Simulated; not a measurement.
One start relaxed at several levels (unnamed code in def2-TZVP; correlated levels with the program's default frozen cores; r2SCANh unrestricted, CAM-B3LYP unrestricted, MP2 restricted, CCSD(T) restricted): water, multiplicity 1.

```xyz
3

O      0.0001     0.4190    -0.0009
H     -0.7873    -0.1993    -0.0085
H      0.7872    -0.2196     0.0094
```
Charge 0, spin multiplicity 1.

MP2 started from a stationary point reached with r2SCANh/def2-TZVP; CCSD(T) started from a stationary point reached with r2SCANh/def2-TZVP. Bonds are judged by distance (1.2 times the sum of covalent radii, 1.32 for bridging hydrogen, 1.5 where pieces are held stiffly; atoms across a flat four-ring of two O, N, S or halogen bridges, and doubly bridged s-block atoms, are not joined).

```csv
level,first stationary point,lowering from it (kcal/mol),final structure,point group,O–H bonds (Å),lowest mode (cm⁻¹),"rough cost (core-s, shared machine)"
r2SCANh,minimum,0.0,same bonds,C2v,0.959,1633,6
CAM-B3LYP,minimum,0.0,same bonds,C2v,0.961,1611,6
MP2,minimum,0.0,same bonds,C2v,0.962,1613,3 (from a pre-relaxed start)
CCSD(T),minimum,0.0,same bonds,C2v,0.963,1630,10 (from a pre-relaxed start)
```

No other multiplicity that converged ends lower.
r2SCANh, CAM-B3LYP: At the end point <S²> = 0.00.
